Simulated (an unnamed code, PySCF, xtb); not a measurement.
Stretching the N1–H2 bond in NH3 (SMILES N) (multiplicity 1 held, fragments rigid). Energies count from the point at 1.014 Å.
Geometry at that point (charge 0, multiplicity 1):
```xyz
4

N      0.000    -0.001     0.112
H     -0.586    -0.737    -0.265
H     -0.349     0.878    -0.252
H      0.932    -0.134    -0.265
```

R- and RO- levels are restricted; in cc, def2 and unpolarised 6-31G sets they are followed outwards from rest. U- levels take the lowest unrestricted solution at each point, which mixes spins at long bonds. Active spaces are followed from a long bond inwards. Left out are points that failed, MP2 points that dive below the minimum, coupled-cluster points behind a jump of the amplitudes or a sharp parting from full CI or MRCI, small-basis points behind a change of solution, and semi-empirical points at long bonds. Levels need not reach the same state.

Correlated levels freeze the cores. Rows in 6-31G* carry no dispersion term and start afresh at each structure (6-31G* with six Cartesian d functions).

The values were computed with the unnamed code (Gaussian orbitals); PySCF for 6-31G* rows; xtb for the GFN methods.  The GFN methods have no spin term and hold the electronic entropy of 300 K.

Energies in kcal/mol.

```json
[
 {"R (Å)": "0.811", "GFN2-xTB": "33.7", "R-HF/cc-pVTZ": "30.7", "U-r2SCAN/cc-pVTZ": "32.8", "U-B3LYP/6-31G*": "35.0", "R-CCSDT/cc-pVTZ": "33.0", "FIC-MRCISD+Q on CASSCF(2,2)/cc-pVTZ": "32.9"},
 {"R (Å)": "0.912", "GFN2-xTB": "6.3", "R-HF/cc-pVTZ": "5.1", "U-r2SCAN/cc-pVTZ": "6.3", "U-B3LYP/6-31G*": "7.1", "R-CCSDT/cc-pVTZ": "6.4", "FIC-MRCISD+Q on CASSCF(2,2)/cc-pVTZ": "6.3"},
 {"R (Å)": "1.014", "GFN2-xTB": "0.0", "R-HF/cc-pVTZ": "0.0", "U-r2SCAN/cc-pVTZ": "0.0", "U-B3LYP/6-31G*": "0.0", "R-CCSDT/cc-pVTZ": "0.0", "FIC-MRCISD+Q on CASSCF(2,2)/cc-pVTZ": "0.0"},
 {"R (Å)": "1.115", "GFN2-xTB": "3.9", "R-HF/cc-pVTZ": "5.9", "U-r2SCAN/cc-pVTZ": "4.4", "U-B3LYP/6-31G*": "3.9", "R-CCSDT/cc-pVTZ": "4.4", "FIC-MRCISD+Q on CASSCF(2,2)/cc-pVTZ": "4.5"},
 {"R (Å)": "1.216", "GFN2-xTB": "12.6", "R-HF/cc-pVTZ": "17.5", "U-r2SCAN/cc-pVTZ": "14.2", "U-B3LYP/6-31G*": "13.4", "R-CCSDT/cc-pVTZ": "14.3", "FIC-MRCISD+Q on CASSCF(2,2)/cc-pVTZ": "14.4"},
 {"R (Å)": "1.368", "GFN2-xTB": "28.8", "R-HF/cc-pVTZ": "39.2", "U-r2SCAN/cc-pVTZ": "33.0", "U-B3LYP/6-31G*": "31.7", "R-CCSDT/cc-pVTZ": "33.0", "FIC-MRCISD+Q on CASSCF(2,2)/cc-pVTZ": "33.1"},
 {"R (Å)": "1.520", "GFN2-xTB": "45.7", "R-HF/cc-pVTZ": "62.0", "U-r2SCAN/cc-pVTZ": "52.7", "U-B3LYP/6-31G*": "50.8", "R-CCSDT/cc-pVTZ": "52.0", "FIC-MRCISD+Q on CASSCF(2,2)/cc-pVTZ": "52.1"},
 {"R (Å)": "1.774", "GFN2-xTB": "71.7", "R-HF/cc-pVTZ": "96.9", "U-r2SCAN/cc-pVTZ": "81.4", "U-B3LYP/6-31G*": "79.6", "R-CCSDT/cc-pVTZ": "78.4", "FIC-MRCISD+Q on CASSCF(2,2)/cc-pVTZ": "78.3"},
 {"R (Å)": "2.027", "GFN2-xTB": "92.8", "R-HF/cc-pVTZ": "125.9", "U-r2SCAN/cc-pVTZ": "96.4", "U-B3LYP/6-31G*": "96.5", "R-CCSDT/cc-pVTZ": "95.9", "FIC-MRCISD+Q on CASSCF(2,2)/cc-pVTZ": "95.3"},
 {"R (Å)": "2.331", "GFN2-xTB": "111.3", "R-HF/cc-pVTZ": "153.3", "U-r2SCAN/cc-pVTZ": "104.5", "U-B3LYP/6-31G*": "104.8", "R-CCSDT/cc-pVTZ": "106.6", "FIC-MRCISD+Q on CASSCF(2,2)/cc-pVTZ": "105.5"},
 {"R (Å)": "2.737", "GFN2-xTB": "126.5", "R-HF/cc-pVTZ": "180.1", "U-r2SCAN/cc-pVTZ": "108.6", "U-B3LYP/6-31G*": "left out", "R-CCSDT/cc-pVTZ": "111.7", "FIC-MRCISD+Q on CASSCF(2,2)/cc-pVTZ": "110.4"},
 {"R (Å)": "3.243", "GFN2-xTB": "135.2", "R-HF/cc-pVTZ": "202.9", "U-r2SCAN/cc-pVTZ": "110.2", "U-B3LYP/6-31G*": "left out", "R-CCSDT/cc-pVTZ": "113.3", "FIC-MRCISD+Q on CASSCF(2,2)/cc-pVTZ": "111.9"}
]
```

Doubts at one or more of the structures used: a restricted determinant that unrestricted orbitals would lower (R-HF/cc-pVTZ, R-CCSDT/cc-pVTZ); a spin-contaminated determinant (U-r2SCAN/cc-pVTZ, U-B3LYP/6-31G*); other coupled-cluster roots lie near (R-CCSDT/cc-pVTZ); T1 above 0.05 (R-CCSDT/cc-pVTZ).

The unnamed code is a program for electronic structure.
